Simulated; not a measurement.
The input, for the program:

```yaml
crystal:
  periodic: [false, false, false]
  atoms:
    - {symbol: Ge, position_ang: [0.000000, 0.000000, 0.000000]}
    - {symbol: N, position_ang: [0.000000, 0.000000, 2.003100]}
basis:
  gaussian: {orbitals: cc-pVTZ}
magnetization: {spin_polarized: true, initial_magnetization: 3}
correlation: {method: ccsd, electrons: outside_noble_gas}
output: {forces: true}
```

```sh
$ dft run in.yaml --threads 1 --pin off --events-out ev --progress --plain --max-ram 2393MiB
```

Log:

```
466 factors; integrals over basis functions are off by at most 1.4e-3 eV
mean field evaluation 1: about -57951.0211 eV, gradient 1.2e1 eV
mean field evaluation 2: about -57951.0825 eV, gradient 1.2e1 eV
mean field evaluation 4: about -57952.3361 eV, gradient 2.3e0 eV
mean field evaluation 8: about -57952.4304 eV, gradient 4.7e-1 eV
mean field evaluation 16: about -57952.4399 eV, gradient 4.1e-2 eV
mean field evaluation 32: about -57953.7601 eV, gradient 1.7e-6 eV
mean field evaluation 64: about -57952.4399 eV, gradient 5.2e-6 eV
mean field evaluation 96: about -57953.0600 eV, gradient 1.6e-1 eV
mean field evaluation 128: about -57952.4399 eV, gradient 2.5e-4 eV
mean field evaluation 160: about -57953.7582 eV, gradient 3.7e-1 eV
...
mean field -57953.76006768 eV, -2129.7614000178 hartree, gradient 2.2e-6 eV, S^2 3.808115; 17 other end points of the search recorded, 0 dependent functions left out
determinant -57953.76006768 eV, -2129.7614000178 hartree, with singles and doubles -57959.79130469 eV, -2129.9830438899 hartree
determinant -57953.06021130 eV, -2129.7356807702 hartree, with singles and doubles -57959.14175552 eV, -2129.9591733981 hartree
determinant -57952.43994782 eV, -2129.7128865076 hartree, with singles and doubles -57958.81403135 eV, -2129.9471297571 hartree
determinant -57950.97933084 eV, -2129.6592098239 hartree, with singles and doubles -57956.47630775 eV, -2129.8612199991 hartree
15 core orbitals not correlated: weight in the atoms' cores, before any rotation towards them, 0.999 or more for the frozen orbitals, at most 0.001 for the correlated occupied ones
reference -57953.76006768 eV, -2129.7614000178 hartree; 6, 3 occupied and 52, 55 virtual orbitals, 466 factors
second order -5.11658692 eV of doubles, -0.00000000 eV of singles
...
cycle   6  -5.97717629 eV  change   -1.6e-4 eV  update   1.9e-4
cycle   7  -5.97723525 eV  change   -5.9e-5 eV  update   8.7e-5
cycle   8  -5.97726056 eV  change   -2.5e-5 eV  update   3.8e-5
cycle   9  -5.97725802 eV  change    2.5e-6 eV  update   1.6e-5
cycle  10  -5.97726407 eV  change   -6.0e-6 eV  update   7.1e-6
cycle  11  -5.97726758 eV  change   -3.5e-6 eV  update   3.4e-6
cycle  12  -5.97726859 eV  change   -1.0e-6 eV  update   1.5e-6
cycle  13  -5.97726876 eV  change   -1.7e-7 eV  update   6.0e-7
cycle  14  -5.97726858 eV  change    1.9e-7 eV  update   2.6e-7
cycle  15  -5.97726858 eV  change   8.9e-11 eV  update   1.1e-7
the calculation of the forces begins
Total energy: -57959.73733626 eV, -2129.9810605864 hartree
Atom 0 at     0.000000     0.000000     0.000000 Å, force     0.000000    -0.000000    -0.074936 eV/Å
Atom 1 at     0.000000     0.000000     2.003100 Å, force    -0.000000     0.000000     0.074936 eV/Å
Dipole moment:    -0.000000    -0.000000    -0.299218 e Å
```

Forces (eV/Å):
```
Ge   0.000  0.000 -0.075
N    0.000  0.000  0.075
```

Ran on 1 thread of AMD EPYC 7R43, shared host: 35 s wall, 0.25 GiB peak host memory.
